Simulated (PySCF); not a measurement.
# CASSCF(9,9)/cc-pVDZ run of NS (SMILES [N]=S)

Aim: the vertical doublet–quartet gap of NS at CASSCF(9,9)/cc-pVDZ, from 2 runs. 

The calculation is run with PySCF 2.14.0.

1 further run of the same task is left out (it didn't finish).

**1. Starting point**

The species is NS (2 atoms), meant as a doublet with charge 0. SMILES: `[N]=S`. The shape is that of a GFN2-xTB optimisation.

Bond lengths: N1–S2 1.463 Å.

**2. A single-point energy at CASSCF(9,9)/cc-pVDZ**

Contents of job.py:

```python
# Mononitrogen monosulfide
import numpy
from pyscf import gto, scf, mp, mcscf

mol = gto.M(
    atom=[
    ('N', (0.000000, 0.000000, 0.000000)),
    ('S', (0.000000, 0.000000, 1.463180)),
],
    spin=1,
    max_memory=1860,
    verbose=3,
    charge=0,
    basis='cc-pvdz',
)

mf = mol.ROHF()
mf.conv_tol = 1e-10
mf.kernel()
if not mf.converged:
    mf = mf.newton().run(mf.mo_coeff, mf.mo_occ)

pt = mp.MP2(scf.addons.convert_to_uhf(mf)).run()
noons, natorbs = mcscf.addons.make_natural_orbitals(pt)
print('natural occupations', numpy.round(noons[:40], 4))
cas = mcscf.CASSCF(mf, 9, 9)
cas.fix_spin_(ss=0.75)
cas.natorb = True
cas.kernel(natorbs)
e_final = cas.e_tot
print('E(%s) = %.9f' % ('CASSCF', e_final))
```

Run with:

```bash
$ OMP_NUM_THREADS=1 python job.py
```

The log of the run:

```text
converged SCF energy = -451.901137345659
E(UMP2) = -452.190458616343  E_corr = -0.289321270683978
E(SCS-UMP2) = -452.179775858972  E_corr = -0.27863851331331
natural occupations [2.0000e+00 1.9999e+00 1.9999e+00 1.9998e+00 1.9997e+00 1.9997e+00
 1.9856e+00 1.9712e+00 1.9506e+00 1.9498e+00 1.9161e+00 1.0102e+00
 7.5800e-02 3.8100e-02 1.6500e-02 1.1100e-02 1.0100e-02 9.8000e-03
 9.0000e-03 7.8000e-03 7.2000e-03 6.5000e-03 5.1000e-03 5.0000e-03
 3.5000e-03 2.9000e-03 2.7000e-03 2.1000e-03 2.0000e-03 1.1000e-03
 8.0000e-04 2.0000e-04]
CASSCF energy = -452.037093549019
CASCI E = -452.037093549019  E(CI) = -21.7990780551000  S^2 = 0.7500000
E(CASSCF) = -452.037093549
```

Run time: 2.6 s. Hardware: 1 thread of Intel Xeon Platinum 8488C (Sapphire Rapids), shared host; peak memory 0.13 GiB.

**3. The quartet, same level**

Contents of run.py:

```python
import numpy
from pyscf import gto, scf, mp, mcscf

system = gto.Mole()
system.atom = 'N 0.000000 0.000000 0.000000; S 0.000000 0.000000 1.463180'
system.spin = 3
system.verbose = 4
system.charge = 0
system.basis = 'cc-pvdz'
system.max_memory = 1860
system.build()

mf = system.ROHF()
mf.conv_tol = 1e-10
mf.kernel()
if not mf.converged:
    mf = mf.newton().run(mf.mo_coeff, mf.mo_occ)

pt = mp.MP2(scf.addons.convert_to_uhf(mf)).run()
noons, natorbs = mcscf.addons.make_natural_orbitals(pt)
print('natural occupations', numpy.round(noons[:40], 4))
cas = mcscf.CASSCF(mf, 9, 9)
cas.fix_spin_(ss=3.75)
cas.natorb = True
cas.kernel(natorbs)
e_tot = cas.e_tot
print(f'total energy: {e_tot:.8f} hartree')
```

Run with:

```bash
$ OMP_NUM_THREADS=1 python run.py
```

The log of the run:

```text
PySCF version 2.14.0

[INPUT] num. atoms = 2
[INPUT] num. electrons = 23
[INPUT] charge = 0
[INPUT] spin (= nelec alpha-beta = 2S) = 3
[INPUT] symmetry False subgroup None
[INPUT] Mole.unit = angstrom
[INPUT] Symbol           X                Y                Z      unit          X                Y                Z       unit  Magmom
[INPUT]  1 N      0.000000000000   0.000000000000   0.000000000000 AA    0.000000000000   0.000000000000   0.000000000000 Bohr   0.0
[INPUT]  2 S      0.000000000000   0.000000000000   1.463180000000 AA    0.000000000000   0.000000000000   2.765009470941 Bohr   0.0

nuclear repulsion = 40.5061903682664
number of shells = 10
number of NR pGTOs = 67
number of NR cGTOs = 32
basis = cc-pvdz
ecp = {}

******** <class 'pyscf.scf.rohf.ROHF'> ********
method = ROHF
initial guess = minao
damping factor = 0
level_shift factor = 0
DIIS = <class 'pyscf.scf.diis.CDIIS'>
diis_start_cycle = 1
diis_space = 8
diis_damp = 0
SCF conv_tol = 1e-10
SCF conv_tol_grad = None
SCF max_cycles = 50
direct_scf = True
direct_scf_tol = 1e-13
num. doubly occ = 10  num. singly occ = 3
Set gradient conv threshold to 1e-05
init E= -451.999600423428
  HOMO = -0.0895697759285285  LUMO = 0.19801504722489  gap/eV = 7.82558
cycle= 1 E= -451.749219289179  delta_E= 0.25  |g|= 0.231  |ddm|= 1.38
  HOMO = -0.177244377199304  LUMO = 0.226626914660815  gap/eV = 10.98990
cycle= 2 E= -451.777300121776  delta_E= -0.0281  |g|= 0.112  |ddm|= 0.332
[... 22 lines left out ...]
converged SCF energy = -451.789574181009
[... 36 lines left out ...]
sorting_mo_energy = False
[... 33 lines left out ...]
               |grad[o]|=6.02e-05  |grad[c]|=0.000288  |ddm|=0.000101  |maxRot[o]|=0.00106
macro iter  11 (  2 JK    1 micro), CASSCF E = -451.882417092350  dE = -7.64007950e-08  S^2 = 3.7500000
               |grad[o]|=5.13e-05  |grad[c]|=0.000247  |ddm|=8.96e-05  |maxRot[o]|=0.00091
1-step CASSCF converged in  11 macro ( 71 JK  22 micro) steps
CASSCF canonicalization
Natural occ [1.97847206 1.96996554 1.96996554 1.01385065 1.01385065 0.99972498
 0.02142851 0.01637103 0.01637103]
Natural orbital (expansion on meta-Lowdin AOs) in CAS space
               #1        #2        #3        #4        #5
0 N 1s           0.00575   0.00000   0.00000  -0.00000  -0.00000
0 N 2s           0.72108   0.00000   0.00000  -0.00000  -0.00000
0 N 3s          -0.02388   0.00000  -0.00000   0.00000  -0.00000
[... 28 lines of this table left out ...]
1 S 3dx2-y2     -0.00000   0.00000  -0.00000  -0.00000   0.00000
               #6        #7        #8        #9
0 N 1s          -0.00342   0.00078   0.00000   0.00000
0 N 2s          -0.48605  -0.37039  -0.00000  -0.00000
0 N 3s          -0.01892   0.03779   0.00000   0.00000
[... 28 lines of this table left out ...]
1 S 3dx2-y2     -0.00000   0.00000   0.00000  -0.00000
<CAS-nat-orb|mo-hf>  8      7        0.59797756
<CAS-nat-orb|mo-hf>  8      8       -0.80129428
<CAS-nat-orb|mo-hf>  9      9        0.40637622
<CAS-nat-orb|mo-hf>  9      10       0.91282705
<CAS-nat-orb|mo-hf>  10     9       -0.91282705
<CAS-nat-orb|mo-hf>  10     10       0.40637622
<CAS-nat-orb|mo-hf>  11     12      -0.66434721
<CAS-nat-orb|mo-hf>  11     13       0.74581529
<CAS-nat-orb|mo-hf>  12     12      -0.74581529
<CAS-nat-orb|mo-hf>  12     13      -0.66434721
<CAS-nat-orb|mo-hf>  13     11       0.99950544
<CAS-nat-orb|mo-hf>  14     14      -0.75989766
<CAS-nat-orb|mo-hf>  14     18       0.53018430
<CAS-nat-orb|mo-hf>  15     22      -0.51848384
<CAS-nat-orb|mo-hf>  15     23       0.66521015
<CAS-nat-orb|mo-hf>  16     22       0.66521015
<CAS-nat-orb|mo-hf>  16     23       0.51848384
CASSCF energy = -451.882417092350
CASCI E = -451.882417092350  E(CI) = -20.7027690333495  S^2 = 3.7500000
total energy: -451.88241709 hartree
```

Run time: 2.1 s. Hardware: 1 thread of Intel Xeon Platinum 8488C (Sapphire Rapids), shared host; peak memory 0.13 GiB.

**4. Summary of results**

Level: CASSCF(9,9)/cc-pVDZ.

| quantity | value |
| --- | --- |
| doublet: total energy | -452.03709 Eh |
| doublet: dipole moment (Hartree–Fock density) | 1.63 D |
| quartet: total energy | -451.88242 Eh |
| quartet: dipole moment (Hartree–Fock density) | 0.49 D |
| vertical energy of the quartet above the doublet | 4.209 eV |

At this shape the quartet lies 4.21 eV (406 kJ/mol) above the doublet.
